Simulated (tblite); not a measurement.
# GFN2-xTB run of C2H4FNS (SMILES NC(F)C=S)

Aim: the vertical singlet–triplet gap of C2H4FNS at GFN2-xTB, from 2 runs. Input form: a Python script.

Program for the calculation: tblite 0.8.0.

32 further runs of the same task are left out: 32 set aside as unsound or not needed.

## 1. The structure to begin with

C2H4FNS: 9 atoms, total charge 0, spin state singlet. SMILES: `NC(F)C=S`. The shape is that of a GFN2-xTB optimisation. This is one conformer, not always the lowest.

Bond lengths: N1–C2 1.411 Å, C2–F3 1.416 Å, C2–C4 1.499 Å, C4–S5 1.606 Å, N1–H6 1.012 Å, N1–H7 1.013 Å, C2–H8 1.096 Å, C4–H9 1.086 Å. Some angles: N1–C2–F3 112.0°, N1–C2–C4 109.9°, F3–C2–C4 107.5°, C2–C4–S5 123.4°, N1–C2–H8 110.4°, F3–C2–H8 105.5°, C4–C2–H8 111.5°, C2–N1–H6 112.5°, C2–N1–H7 112.3°, C2–C4–H9 115.4°.

## 2. Energy and gradient at GFN2-xTB

File run.py:

```python
# GFN2-xTB energy and gradient
import json
import numpy as np
from tblite.interface import Calculator

symbols = ["N", "C", "F", "C", "S", "H", "H", "H", "H"]
numbers = np.array([7, 6, 9, 6, 16, 1, 1, 1, 1])
positions = np.array([  # bohr
    [0.558168, 1.338417, 1.885569],
    [-0.771518, -0.380610, 0.339244],
    [-0.573967, -2.894928, 1.234577],
    [0.282325, -0.326242, -2.290518],
    [-1.021435, 1.174238, -4.584816],
    [-0.151197, 1.429370, 3.658396],
    [2.431246, 0.952176, 1.955904],
    [-2.797173, 0.053026, 0.354210],
    [2.043550, -1.345447, -2.552548],
])

xtb = Calculator("GFN2-xTB", numbers, positions, charge=0, uhf=0)
xtb.set("accuracy", 0.1)
xtb.add("spin-polarization", 1.0)
sp = xtb.singlepoint()

print(f"Energy: {sp.get('energy'):.8f} Eh")
eps = np.atleast_2d(sp.get("orbital-energies")) * 27.211386
occ = np.atleast_2d(sp.get("orbital-occupations"))
filled = occ.sum(axis=0) if eps.shape[0] == 1 else occ[0]
homo = np.nonzero(filled > 0.5)[0].max()
print("  MO   occupation   energy/eV")
for i in range(max(0, homo - 4), min(eps.shape[1], homo + 5)):
    print(f"{i + 1:4d} {filled[i]:10.4f} {eps[0, i]:12.4f}")
mu = sp.get("dipole") * 2.541746
print(f"|mu|: {np.linalg.norm(mu):.4f} D, components " + " ".join(f"{c:.4f}" for c in mu))
q = sp.get("charges")
g = sp.get("gradient")
print("atom     charge      dE/dx        dE/dy        dE/dz   (Eh/bohr)")
for i, s in enumerate(symbols):
    print(f"{s:<2}{i + 1:<3} {q[i]:9.4f} {g[i, 0]:12.7f} {g[i, 1]:12.7f} {g[i, 2]:12.7f}")
print(f"gradient norm {np.linalg.norm(g):.6f} Eh/bohr")
out = {k: np.asarray(sp.get(k)).tolist() for k in ("energy", "gradient", "charges", "dipole", "orbital-energies", "orbital-occupations")}
out.update(symbols=symbols, positions=(positions * 0.529177210903).tolist())
json.dump(out, open("results.json", "w"))
```

On the command line:

```console
$ python run.py
```

Standard output:

```text
------------------------------------------------------------
  cycle        total energy    energy error   density error
------------------------------------------------------------
      1     -17.06761268669  -1.7206068E+01   1.5483734E-01
      2     -17.13100125223  -6.3388566E-02   1.0347036E-01
      3     -17.15133382908  -2.0332577E-02   6.0317409E-02
      4     -17.17230070758  -2.0966878E-02   1.3582316E-02
      5     -17.17264333638  -3.4262881E-04   8.1782482E-03
      6     -17.17288431368  -2.4097730E-04   1.4919816E-03
      7     -17.17288866831  -4.3546229E-06   5.8768390E-04
      8     -17.17288936127  -6.9296350E-07   2.7669600E-04
      9     -17.17288979749  -4.3621724E-07   7.4286680E-05
     10     -17.17288980370  -6.2115788E-09   2.6542162E-05
     11     -17.17288980610  -2.3967388E-09   4.1276830E-06
     12     -17.17288980608   1.4683366E-11   2.6372761E-06
     13     -17.17288980613  -4.6433968E-11   4.7097935E-07
------------------------------------------------------------

 total:                                   0.019 sec
Energy: -17.17288981 Eh
  MO   occupation   energy/eV
  11     1.0000     -13.1219
  12     1.0000     -12.8948
  13     1.0000     -12.5549
  14     1.0000     -11.5772
  15     1.0000     -10.3554
  16     0.0000      -9.0833
  17     0.0000      -4.2908
  18     0.0000      -0.6573
  19     0.0000      -0.4069
|mu|: 2.3774 D, components 1.2410 0.4082 1.9863
atom     charge      dE/dx        dE/dy        dE/dz   (Eh/bohr)
N 1     -0.3255    0.0001588    0.0000299    0.0000680
C 2      0.2106   -0.0001543   -0.0000746    0.0000159
F 3     -0.2858    0.0000253   -0.0000360    0.0000146
C 4      0.0395    0.0001452   -0.0002595    0.0001871
S 5     -0.1264   -0.0001549    0.0002172   -0.0003046
H 6      0.1747   -0.0000924    0.0000068    0.0000632
H 7      0.1686    0.0000428    0.0000345   -0.0000682
H 8      0.0690    0.0000253    0.0000365   -0.0000300
H 9      0.0753    0.0000042    0.0000452    0.0000540
gradient norm 0.000615 Eh/bohr
```

Run time: 0.39 s. Hardware: 1 thread of Intel Xeon at 2.50GHz (Skylake/Cascade Lake), shared host.

## 3. The triplet, same level

File input.xyz:

```xyz
9
start geometry
N      0.295370     0.708260     0.997800
C     -0.408270    -0.201410     0.179520
F     -0.303730    -1.531930     0.653310
C      0.149400    -0.172640    -1.212090
S     -0.540520     0.621380    -2.426180
H     -0.080010     0.756390     1.935940
H      1.286560     0.503870     1.035020
H     -1.480200     0.028060     0.187440
H      1.081400    -0.711980    -1.350750
```

File script.py:

```python
import json
import numpy as np
from tblite.interface import Calculator
from tblite.interface import symbols_to_numbers

symbols = list(map(str, np.loadtxt("input.xyz", skiprows=2, usecols=0, dtype=str, ndmin=1)))
numbers = np.array(symbols_to_numbers(symbols))
positions = np.loadtxt("input.xyz", skiprows=2, usecols=(1, 2, 3), ndmin=2) / 0.52917721

tb = Calculator("GFN2-xTB", numbers, positions, charge=0, uhf=2)
tb.set("accuracy", 0.1)
tb.add("spin-polarization", 1.0)
result = tb.singlepoint()

print(f"Total energy: {result.get('energy'):.8f} Eh")
eps = np.atleast_2d(result.get("orbital-energies")) * 27.211386
occ = np.atleast_2d(result.get("orbital-occupations"))
filled = occ.sum(axis=0) if eps.shape[0] == 1 else occ[0]
homo = np.nonzero(filled > 0.5)[0].max()
print(f"HOMO {eps[0, homo]:.4f} eV")
if homo + 1 < eps.shape[1]:
    print(f"LUMO {eps[0, homo + 1]:.4f} eV, gap {eps[0, homo + 1] - eps[0, homo]:.4f} eV")
mu = result.get("dipole") * 2.541746
print(f"dipole: {np.linalg.norm(mu):.4f} D, components " + " ".join(f"{c:.4f}" for c in mu))
q = result.get("charges")
g = result.get("gradient")
print("atom     charge      dE/dx        dE/dy        dE/dz   (Eh/bohr)")
for i, s in enumerate(symbols):
    print(f"{s:<2}{i + 1:<3} {q[i]:9.4f} {g[i, 0]:12.7f} {g[i, 1]:12.7f} {g[i, 2]:12.7f}")
print(f"gradient norm {np.linalg.norm(g):.6f} Eh/bohr")
out = {k: np.asarray(result.get(k)).tolist() for k in ("energy", "gradient", "charges", "dipole", "orbital-energies", "orbital-occupations")}
out.update(symbols=symbols, positions=(positions * 0.529177210903).tolist())
json.dump(out, open("results.json", "w"))
```

On the command line:

```console
$ python script.py
```

Standard output:

```text
------------------------------------------------------------
  cycle        total energy    energy error   density error
------------------------------------------------------------
      1     -17.03919636917  -1.7177652E+01   2.0264739E-01
      2     -17.10834052806  -6.9144159E-02   1.1084711E-01
      3     -17.10906110028  -7.2057221E-04   3.1307942E-02
      4     -17.11512963201  -6.0685317E-03   1.6395249E-02
      5     -17.11530411142  -1.7447941E-04   4.5661141E-03
      6     -17.11533335808  -2.9246659E-05   2.1396044E-03
      7     -17.11534793349  -1.4575405E-05   8.0007965E-04
      8     -17.11534846709  -5.3360096E-07   3.3987495E-04
      9     -17.11534866025  -1.9316719E-07   8.8273711E-05
     10     -17.11534867202  -1.1767877E-08   3.7529866E-05
     11     -17.11534867409  -2.0648443E-09   9.2359277E-06
     12     -17.11534867422  -1.2897061E-10   3.1031647E-06
     13     -17.11534867427  -5.1375793E-11   1.0264580E-06
------------------------------------------------------------

 total:                                   0.019 sec
Total energy: -17.11534867 Eh
HOMO -8.7264 eV
LUMO -4.5769 eV, gap 4.1495 eV
dipole: 1.7968 D, components 0.9354 0.8077 1.3043
atom     charge      dE/dx        dE/dy        dE/dz   (Eh/bohr)
N 1     -0.3267    0.0013285    0.0016455   -0.0034216
C 2      0.2254   -0.0037343   -0.0011744    0.0047771
F 3     -0.2853    0.0002624   -0.0008092   -0.0008727
C 4     -0.0837   -0.0230343    0.0295074   -0.0394014
S 5      0.0027    0.0210346   -0.0247184    0.0397970
H 6      0.1691    0.0001038   -0.0012292   -0.0011074
H 7      0.1696   -0.0000160    0.0003947    0.0002051
H 8      0.0504   -0.0000287    0.0000686   -0.0008160
H 9      0.0783    0.0040841   -0.0036851    0.0008399
gradient norm 0.075375 Eh/bohr
```

Wall time 0.36 s (1 thread of Intel Xeon at 2.50GHz (Skylake/Cascade Lake), shared host).

## 4. Outcome

At GFN2-xTB:

| quantity | value |
| --- | --- |
| singlet: total energy | -17.17289 Eh |
| singlet: dipole moment | 2.38 D |
| singlet: HOMO energy | -10.36 eV |
| singlet: LUMO energy | -9.08 eV |
| singlet: HOMO–LUMO gap | 1.27 eV |
| singlet: largest force on an atom | 0.021 eV/Å |
| triplet: total energy | -17.11535 Eh |
| triplet: dipole moment | 1.80 D |
| triplet: HOMO energy (as the program lists it) | -8.73 eV |
| triplet: LUMO energy (as the program lists it) | -4.58 eV |
| triplet: largest force on an atom | 2.795 eV/Å |
| vertical energy of the triplet above the singlet | 1.566 eV |

**Reading.** At this shape the triplet lies 1.57 eV (151 kJ/mol) above the singlet. Mulliken charges (singlet) run from -0.33 on N1 to +0.21 on C2.
